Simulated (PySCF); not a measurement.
# CCSD(T)/6-31G(d) (spherical functions) run of SiO2 (silicon dioxide molecule)

Aim: the vertical ionisation energy of SiO2 (silicon dioxide molecule) at CCSD(T)/6-31G* (spherical functions), from 2 runs. The job is set up through a Python script.

The results are computed with PySCF 2.14.0.

**1. The molecule**

SiO2: 3 atoms, total charge 0, spin state singlet. As SMILES, `O=[Si]=O`. The coordinates come from a PBE0-D4/def2-TZVP relaxation.

Bond lengths: O1–Si2 1.506 Å, Si2–O3 1.506 Å. Angles: O1–Si2–O3 180.0°.

**2. A single-point energy at CCSD(T)/6-31G(d) (spherical functions)**

input.py

```python
# O=[Si]=O
from pyscf import gto, scf, cc

mol = gto.M(
    atom=[
    ('O', (0.697730, 1.229600, 0.518760)),
    ('Si', (-0.000010, 0.000000, -0.000000)),
    ('O', (-0.697730, -1.229610, -0.518760)),
],
    max_memory=1860,
    charge=0,
    basis='6-31g*',
    verbose=3,
)

mf = scf.RHF(mol)
mf.conv_tol = 1e-10
mf.kernel()
if not mf.converged:
    mf = mf.newton().run(mf.mo_coeff, mf.mo_occ)

mycc = cc.CCSD(mf, frozen=7)
mycc.kernel()
e_t = mycc.ccsd_t()
e_final = mycc.e_tot + e_t
print('Final energy', e_final)
```

Run with:

```console
$ OMP_NUM_THREADS=1 python input.py
```

The program printed:

```text
converged SCF energy = -438.614893449366
E(CCSD) = -439.0649018278756  E_corr = -0.450008378509988
CCSD(T) correction = -0.016473548029681
Final energy -439.08137537590534
```

It took 1.8 s on 1 thread of Arm Neoverse V2, shared host; peak memory 0.12 GiB.

**3. The doublet cation, same level**

mol.xyz

```xyz
3
O2Si
O      0.697730     1.229600     0.518760
Si    -0.000010     0.000000     0.000000
O     -0.697730    -1.229610    -0.518760
```

input.py

```python
from pyscf import gto, scf, cc

molecule = gto.Mole()
molecule.atom = 'mol.xyz'
molecule.max_memory = 1860
molecule.basis = '6-31g*'
molecule.spin = 1
molecule.charge = 1
molecule.verbose = 3
molecule.build()

hf = scf.UHF(molecule)
hf.conv_tol = 1e-10
hf.kernel()
if not hf.converged:
    hf = hf.newton().run(hf.mo_coeff, hf.mo_occ)

mycc = cc.CCSD(hf, frozen=7)
mycc.kernel()
e_t = mycc.ccsd_t()
e_final = mycc.e_tot + e_t
print('E(%s) = %.9f' % ('CCSD(T)', e_final))
```

Run with:

```console
$ OMP_NUM_THREADS=1 python input.py
```

The program printed:

```text
converged SCF energy = -438.203384408978  <S^2> = 1.0875117  2S+1 = 2.3130168
E(UCCSD) = -438.6194201736296  E_corr = -0.4160357646514425
UCCSD(T) correction = -0.0159813924458631
E(CCSD(T)) = -438.635401566
```

It took 4.8 s on 1 thread of Arm Neoverse V2, shared host; peak memory 0.2 GiB.

**4. Results**

Level: CCSD(T)/6-31G* (spherical functions), 7 core orbitals frozen.

```
                                                                  quantity          value
                                                singlet SiO2: total energy  -439.08138 Eh
                        singlet SiO2: dipole moment (Hartree–Fock density)         0.00 D
                         singlet SiO2: HOMO energy (Hartree–Fock orbitals)      -13.60 eV
                         singlet SiO2: LUMO energy (Hartree–Fock orbitals)        0.30 eV
                       singlet SiO2: HOMO–LUMO gap (Hartree–Fock orbitals)       13.90 eV
                 singlet SiO2: correlation energy (7 core orbitals frozen)     -466.5 mEh
                                              singlet SiO2: (T) correction     -16.47 mEh
                                               singlet SiO2: T1 diagnostic          0.027
                                              doublet cation: total energy  -438.63540 Eh
doublet cation: HOMO energy (Hartree–Fock orbitals) (highest over α and β)      -18.66 eV
 doublet cation: LUMO energy (Hartree–Fock orbitals) (lowest over α and β)       -9.06 eV
               doublet cation: correlation energy (7 core orbitals frozen)     -432.0 mEh
                                            doublet cation: (T) correction     -15.98 mEh
                         doublet cation: ⟨S²⟩ of the reference determinant          1.088
                                             doublet cation: T1 diagnostic          0.059
                        vertical ionisation energy (to the doublet cation)      12.136 eV
```

What this shows: Removing an electron at fixed nuclei costs 12.14 eV (280 kcal/mol). The T1 diagnostic (singlet SiO2) of 0.027 is above the customary mark for such species, so a single reference may not serve. Mulliken charges (singlet SiO2) of the mean-field density run from -0.67 on O1 to +1.34 on Si2; they depend strongly on the basis. The triples (singlet SiO2) make up 3.5 % of the correlation energy. ⟨S²⟩ (doublet cation) is 1.09 where a pure doublet has 0.75: the reference is spin-contaminated. The T1 diagnostic (doublet cation) of 0.059 is above the customary mark for such species, so a single reference may not serve.
